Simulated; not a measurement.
## Molecular dynamics of C2H7FN2

input.yaml

```yaml
crystal:
  periodic: [false, false, false]
  atoms:
    - { symbol: "N", position_ang: [-1.304073, -0.60601, 0.09704] }
    - { symbol: C, position_ang: [0.076172, -0.509298, 0.72104] }
    - { symbol: C, position_ang: [0.815868, 0.709215, 0.003876] }
    - { symbol: "N", position_ang: [0.473048, 0.736126, -1.479424] }
    - { symbol: F, position_ang: [0.386127, 1.914604, 0.589303] }
    - { symbol: H, position_ang: [-1.8769, 0.157869, 0.555584] }
    - { symbol: H, position_ang: [-1.740198, -1.493743, 0.474685] }
    - { symbol: H, position_ang: [0.61813, -1.446974, 0.499939] }
    - { symbol: H, position_ang: [0.068485, -0.357198, 1.821245] }
    - { symbol: H, position_ang: [1.925479, 0.598612, 0.124783] }
    - { symbol: H, position_ang: [1.111115, -1.9e-05, -1.902347] }
    - { symbol: H, position_ang: [-0.476453, 0.241716, -1.471724] }
basis:
  gaussian: { orbitals: STO-3G }
hamiltonian:
  xc: b3lyp
  dispersion: d4
md:
  timestep: 0.5
  n_steps: 500
  ensemble: nve
  temperature: 100.0
  initial_velocities: maxwell_boltzmann
  seed: 521329
  masses: [{ species: H, mass: 2.014 }]
```

Command:

```bash
$ dft run input.yaml --threads 1 --pin off --max-ram 2048MiB --backend cpu --events-out ev --progress --plain --runs-dir out
```

It starts from a relaxed structure.

Output, in part (step lines, the closing report, with atoms numbered from 0):

```
md step     0: t =     0.00 fs  T =   100.0 K  F+E_penalty+E_count = -7779.30186187 eV  E_kin = 0.129260 eV  conserved = -7779.17260187 eV  (21 SCF iters)
md step     1: t =     0.50 fs  T =    98.5 K  F+E_penalty+E_count = -7779.29994330 eV  E_kin = 0.127359 eV  conserved = -7779.17258480 eV  (20 SCF iters)
md step     2: t =     1.00 fs  T =    94.3 K  F+E_penalty+E_count = -7779.29443526 eV  E_kin = 0.121904 eV  conserved = -7779.17253151 eV  (20 SCF iters)
md step     3: t =     1.50 fs  T =    88.0 K  F+E_penalty+E_count = -7779.28618861 eV  E_kin = 0.113736 eV  conserved = -7779.17245219 eV  (20 SCF iters)
md step     4: t =     2.00 fs  T =    80.5 K  F+E_penalty+E_count = -7779.27646042 eV  E_kin = 0.104097 eV  conserved = -7779.17236389 eV  (20 SCF iters)
md step     5: t =     2.50 fs  T =    73.0 K  F+E_penalty+E_count = -7779.26664603 eV  E_kin = 0.094360 eV  conserved = -7779.17228592 eV  (20 SCF iters)
md step     6: t =     3.00 fs  T =    66.3 K  F+E_penalty+E_count = -7779.25797617 eV  E_kin = 0.085741 eV  conserved = -7779.17223479 eV  (20 SCF iters)
md step     7: t =     3.50 fs  T =    61.1 K  F+E_penalty+E_count = -7779.25125978 eV  E_kin = 0.079040 eV  conserved = -7779.17221988 eV  (19 SCF iters)
[... lines left out ...]
md step   497: t =   248.50 fs  T =    50.7 K  F+E_penalty+E_count = -7779.23780934 eV  E_kin = 0.065522 eV  conserved = -7779.17228747 eV  (18 SCF iters)
md step   498: t =   249.00 fs  T =    52.4 K  F+E_penalty+E_count = -7779.24008111 eV  E_kin = 0.067750 eV  conserved = -7779.17233083 eV  (20 SCF iters)
md step   499: t =   249.50 fs  T =    54.5 K  F+E_penalty+E_count = -7779.24283158 eV  E_kin = 0.070451 eV  conserved = -7779.17238027 eV  (19 SCF iters)
md step   500: t =   250.00 fs  T =    56.4 K  F+E_penalty+E_count = -7779.24528714 eV  E_kin = 0.072864 eV  conserved = -7779.17242327 eV  (21 SCF iters)
Total energy: -7779.24546650 eV, -285.8819979319 hartree
Atom 0 at    -1.325627    -0.548985     0.169485 Å, force    -0.148303    -0.229338    -0.381395 eV/Å
Atom 1 at     0.094021    -0.523629     0.659571 Å, force     0.439248    -0.587759     0.566489 eV/Å
Atom 2 at     0.819397     0.714104     0.005533 Å, force     0.650565    -0.240886     0.036165 eV/Å
Atom 3 at     0.558771     0.728050    -1.496591 Å, force    -0.338415     0.050320    -0.266732 eV/Å
Atom 4 at     0.304294     1.883877     0.580375 Å, force    -0.084912     0.252263    -0.069945 eV/Å
Atom 5 at    -1.821654     0.220753     0.684612 Å, force    -0.163809     0.308950     0.167664 eV/Å
Atom 6 at    -1.753599    -1.426308     0.576430 Å, force    -0.053808    -0.009228    -0.027835 eV/Å
Atom 7 at     0.578787    -1.465984     0.336966 Å, force     0.038834     0.125802    -0.125218 eV/Å
Atom 8 at     0.205888    -0.478445     1.762484 Å, force    -0.112086     0.095400     0.138302 eV/Å
Atom 9 at     1.937316     0.651661     0.209088 Å, force    -0.520092    -0.028708    -0.266704 eV/Å
Atom 10 at     1.101591    -0.097752    -1.877109 Å, force     0.520066    -0.031076     0.103096 eV/Å
Atom 11 at    -0.420507     0.302074    -1.533832 Å, force    -0.227288     0.294260     0.126113 eV/Å
Dipole moment:    -0.065141    -0.538111     0.424237 e Å
```

The steps, from the saved trajectory:

```tsv
time (fs)	T (K)	potential energy less start (eV)	conserved less start (meV/atom)
0.0	100	0.000	0.00
8.0	45	0.072	0.03
16.0	57	0.055	0.03
24.0	69	0.040	0.01
32.0	45	0.072	0.03
40.0	52	0.062	0.03
48.0	63	0.048	0.01
56.0	47	0.069	0.02
64.0	42	0.076	0.03
72.0	47	0.069	0.02
80.0	38	0.080	0.02
88.0	28	0.093	0.03
96.0	48	0.067	0.02
104.0	34	0.086	0.01
112.0	45	0.071	0.02
120.0	39	0.079	0.02
128.0	31	0.090	0.02
136.0	45	0.071	0.02
144.0	32	0.088	0.03
152.0	50	0.065	0.02
160.0	51	0.063	0.02
168.0	50	0.064	0.02
176.0	55	0.058	0.01
184.0	53	0.061	0.02
192.0	64	0.046	0.03
200.0	54	0.060	0.02
208.0	63	0.048	0.02
216.0	73	0.035	0.02
224.0	53	0.061	0.02
232.0	69	0.040	0.01
240.0	59	0.054	0.02
248.0	50	0.065	0.03
```

The run went to its last step. The conserved energy stayed within 0.033 meV per atom of its start (net change 0.015 meV per atom), so the integration is sound. The temperature averaged 0.54 of the 100 K drawn at the start: a run that starts near a minimum puts about half its kinetic energy into the potential. A run of 0.25 ps of so small a system gives no equilibrium averages. Limits of this set-up: minimal basis.

The same pairs are bonded in the first frame and the last. Pairs count as bonded within 1.25 times the sum of covalent radii (0.12 Å more for H–H).

Last frame:

```xyz
12
Properties=species:S:1:pos:R:3
N -1.326 -0.549 0.170
C 0.094 -0.524 0.660
C 0.819 0.714 0.005
N 0.559 0.728 -1.497
F 0.304 1.884 0.580
H -1.822 0.221 0.685
H -1.754 -1.426 0.576
H 0.579 -1.466 0.337
H 0.206 -0.478 1.762
H 1.937 0.652 0.209
H 1.102 -0.098 -1.877
H -0.420 0.302 -1.534
```

The run took 17 min on 1 thread of Arm Neoverse V1, with other jobs on the host, peak memory 0.19 GiB.
